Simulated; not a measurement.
# F3N, N2, F2: relaxing the atoms and harmonic vibrations, part 2 of 2

Aim: for F3N, N2, F2, 8 runs in a chain (relaxing the atoms and harmonic vibrations).

CCSD(T) on Hartree-Fock, Gaussian basis cc-pVTZ, and further levels as typed in the inputs. The steps go on from the part before.

## 8. Harmonic vibrations

It takes the final geometry of step 7.

input.yaml

```yaml
crystal:
  periodic: [false, false, false]
  atoms:
    - { symbol: F, position_ang: [0.0, 0.0, -0.00288202] }
    - { symbol: F, position_ang: [0.0, 0.0, 1.41288202] }
basis:
  gaussian: { orbitals: cc-pVTZ }
hamiltonian:
  xc: hf
correlation:
  method: ccsd_t
scf:
  omitted_lower_state_checks: [cluster_reference]
phonons: {}
```

Run with:

```
dft run input.yaml --threads 4 --pin off --max-ram 14336MiB --backend cpu --events-out ev --progress --plain --runs-dir out
```

Log, cut to the lines that bear on the results:

```text
Warning: RAYON_NUM_THREADS=4 ignored (pool sized by the plan → 4); use --threads N
[...]
Functional definition: HF
[...]
451 factors; integrals over basis functions are off by at most 3.9e-4 eV
[...]
mean field -5408.30444657 eV, -198.7515225311 hartree, gradient 4.2e-6 eV, S^2 0.000000; 0 other end points of the search recorded, 0 dependent functions left out; unrestricted orbitals would lower it
2 core orbitals not correlated: weight in the atoms' cores, before any rotation towards them, 1.000 or more for the frozen orbitals, at most 0.000 for the correlated occupied ones
reference -5408.30444657 eV, -198.7515225311 hartree; 7, 7 occupied and 51, 51 virtual orbitals, 451 factors
second order -14.22939285 eV of doubles, -0.00000000 eV of singles
cycle   1  -13.87204929 eV  change    3.6e-1 eV  update   7.0e-2
[...]
perturbative correction -0.49216250 eV, -0.0180866383 hartree
[...]
mean field -5408.29496045 eV, -198.7511739227 hartree, gradient 2.2e-6 eV, S^2 0.000000; 0 other end points of the search recorded, 0 dependent functions left out; unrestricted orbitals would lower it
2 core orbitals not correlated: weight in the atoms' cores, before any rotation towards them, 1.000 or more for the frozen orbitals, at most 0.000 for the correlated occupied ones
reference -5408.29496045 eV, -198.7511739227 hartree; 7, 7 occupied and 51, 51 virtual orbitals, 451 factors
second order -14.23726093 eV of doubles, -0.00000000 eV of singles
[...]
cycle  10  -14.33446406 eV  change   -1.2e-5 eV  update   2.3e-6
[...]
perturbative correction -0.49392821 eV, -0.0181515270 hartree
[...]
Total energy: -5423.12344845 eV, -199.2961108054 hartree
Atom 0 at     0.000000     0.000000    -0.002882 Å, force     0.000000    -0.000000    -0.000003 eV/Å
Atom 1 at     0.000000     0.000000     1.412882 Å, force    -0.000000     0.000000     0.000003 eV/Å
Dipole moment:     0.000000    -0.000000    -0.000000 e Å
Vibrations: 920.00 cm⁻¹, zero-point energy 0.057033 eV
Checks for a lower state left out: cluster_reference
```

Run time: 12 s. Hardware: 4 threads of Arm Neoverse N1, shared host; peak memory 0.19 GiB.

Harmonic frequencies from the force constants, with rigid motions projected out (i: imaginary):

```
mode  cm⁻¹
   1   920
```

## 9. Relaxing the atoms: F3N, CCSD(T) on unrestricted Hartree-Fock, Gaussian basis cc-pVTZ, charge +1

input.yaml

```yaml
relax:
  f_tol: 0.001
  max_steps: 200
crystal:
  periodic: [false, false, false]
  atoms:
    - { symbol: "N", position_ang: [0.0, 0.0, 0.0] }
    - { symbol: F, position_ang: [1.225331, 0.0, -0.370085] }
    - { symbol: F, position_ang: [-0.612666, 1.061168, -0.370085] }
    - { symbol: F, position_ang: [-0.612666, -1.061168, -0.370085] }
magnetization:
  spin_polarized: true
  initial_magnetization: 1
total_charge: 1
basis:
  gaussian: { orbitals: cc-pVTZ }
hamiltonian:
  xc: hf
correlation:
  method: ccsd_t
scf:
  omitted_lower_state_checks: [cluster_reference]
```

Run with:

```
dft run input.yaml --threads 4 --pin off --max-ram 14336MiB --backend cpu --events-out ev --progress --plain --runs-dir out
```

Log, cut to the lines that bear on the results:

```text
Warning: RAYON_NUM_THREADS=4 ignored (pool sized by the plan → 4); use --threads N
[...]
Functional definition: HF
[...]
916 factors; integrals over basis functions are off by at most 2.8e-4 eV
[...]
mean field -9585.48657091 eV, -352.2601342047 hartree, gradient 6.7e-6 eV, S^2 0.764160; 0 other end points of the search recorded, 0 dependent functions left out
4 core orbitals not correlated: weight in the atoms' cores, before any rotation towards them, 1.000 or more for the frozen orbitals, at most 0.000 for the correlated occupied ones
reference -9585.48657091 eV, -352.2601342047 hartree; 13, 12 occupied and 103, 104 virtual orbitals, 916 factors
second order -25.18000718 eV of doubles, -0.00000000 eV of singles
cycle   1  -24.50138147 eV  change    6.8e-1 eV  update   1.2e-1
[...]
perturbative correction -0.94887223 eV, -0.0348704112 hartree
[...]
4 core orbitals not correlated: weight in the atoms' cores, before any rotation towards them, 1.000 or more for the frozen orbitals, at most 0.000 for the correlated occupied ones
reference -9585.50077459 eV, -352.2606561803 hartree; 13, 12 occupied and 103, 104 virtual orbitals, 916 factors
second order -25.18817676 eV of doubles, -0.00000000 eV of singles
[...]
cycle  13  -25.34048524 eV  change    3.1e-7 eV  update   2.7e-6
[...]
perturbative correction -0.95239437 eV, -0.0349998475 hartree
[...]
Total energy: -9611.79365420 eV, -353.2269016842 hartree
Atom 0 at    -0.000000    -0.000000    -0.033826 Å, force    -0.000000    -0.000000     0.000003 eV/Å
Atom 1 at     1.242071     0.000000    -0.358810 Å, force     0.000002     0.000000    -0.000001 eV/Å
Atom 2 at    -0.621036     1.075665    -0.358810 Å, force    -0.000001     0.000001    -0.000001 eV/Å
Atom 3 at    -0.621036    -1.075665    -0.358810 Å, force    -0.000001    -0.000001    -0.000001 eV/Å
Dipole moment:     0.000000    -0.000000     0.090052 e Å
Checks for a lower state left out: cluster_reference
```

Wall time 24 min (4 threads of Arm Neoverse N1, shared host); peak memory 2.6 GiB.

The steps of the relaxation:

```csv
step,E - E(step 1) (eV),largest force component (eV/Å)
1,0.0000,0.9203
2,-0.0333,0.0509
3,-0.0335,0.0115
4,-0.0335,0.0012
5,-0.0335,0.0000
```

Step 1 is the start.

Before: Bond lengths: N1–F2 1.280 Å, N1–F3 1.280 Å, N1–F4 1.280 Å. Angles: F2–N1–F3 112.0°, F2–N1–F4 112.0°, F3–N1–F4 112.0°.

After: Bond lengths: N1–F2 1.284 Å, N1–F3 1.284 Å, N1–F4 1.284 Å. Angles: F2–N1–F3 113.8°, F2–N1–F4 113.8°, F3–N1–F4 113.8°.

## 10. Summary of results

This closing draws on all 2 parts.

```
step  system                                                         level  energy above the lowest (eV)  charge  2S+1 typed  ⟨S²⟩  dipole (D)  bond (Å)     time
   2     F3N               CCSD(T) on Hartree-Fock, Gaussian basis cc-pVTZ                         0.000       0           1  0.00        0.17       n/a  4.3 min
   3     F3N               CCSD(T) on Hartree-Fock, Gaussian basis cc-pVTZ                         0.000       0           1  0.00        0.17       n/a   16 min
   5      N2               CCSD(T) on Hartree-Fock, Gaussian basis cc-pVTZ                         0.000       0           1  0.00        0.00     1.104    4.7 s
   6      N2               CCSD(T) on Hartree-Fock, Gaussian basis cc-pVTZ                         0.000       0           1  0.00        0.00     1.104      8 s
   7      F2               CCSD(T) on Hartree-Fock, Gaussian basis cc-pVTZ                         0.000       0           1  0.00        0.00     1.416     11 s
   8      F2               CCSD(T) on Hartree-Fock, Gaussian basis cc-pVTZ                         0.000       0           1  0.00        0.00     1.416     12 s
   9     F3N  CCSD(T) on unrestricted Hartree-Fock, Gaussian basis cc-pVTZ                           n/a       1           2  0.76         n/a       n/a   24 min
```

Energies compare only among runs of one formula, size, charge, level and basis; each such set counts from its lowest member.

| quantity | value |
| --- | --- |
| harmonic frequencies (step 3) | 502 to 1058 cm⁻¹ |
| zero-point energy (step 3) | 0.287 eV |
| harmonic frequencies (step 6) | 2346 cm⁻¹ |
| zero-point energy (step 6) | 0.145 eV |
| harmonic frequencies (step 8) | 920 cm⁻¹ |
| zero-point energy (step 8) | 0.057 eV |

**Reading.** In step 3 all modes are real: a minimum. In step 6 all modes are real: a minimum. In step 8 all modes are real: a minimum.
